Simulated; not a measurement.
Results of PBE-D3(BJ) (plane waves, PAW) for chalcopyrite CuGaS₂.

Numerical settings: plane-wave cutoff 520 eV, 10×10×10 k mesh, Fermi–Dirac smearing 0.01 eV, no spin polarisation, scalar-relativistic PAW data made under PBE.

On both sides of the equilibrium volume: at 18.095 Å³/atom the pressure is 1.79 GPa and the direct gap at Γ 0.942 eV; at 18.834 Å³/atom they are -1.60 GPa and 0.738 eV. The fitted bulk modulus is 84.5 GPa.

**Question.** Work out the volume deformation potential of this gap and its pressure coefficient, in two ways.

**Answer.** a_V = dE_g/d ln V = (0.738 − 0.942)/ln(18.834/18.095) = -5.10 eV. Since dP = −B d ln V, dE_g/dP = −a_V/B = 60 meV/GPa. Straight from the pressures: (0.942 − 0.738)/(1.79 − (-1.60)) = 60 meV/GPa. At this level and over this range the gap at Γ widens under pressure.

Spin–orbit coupling is not included.

Note: the bulk modulus comes from volumes at which shape and atoms were relaxed.

The program is a first-principles code.
